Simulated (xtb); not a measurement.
A geometry relaxed with GFN2-xTB run with xtb 6.7.1, charge 0, multiplicity 1:

```xyz
2

C      0.7606     0.0000     0.0000
S     -0.7606     0.0000     0.0000
```

Question: Write the SMILES and the bond lengths and angles.

Answer: `[C-]#[S+]`
Bond lengths (Å): C1–S2 1.521.
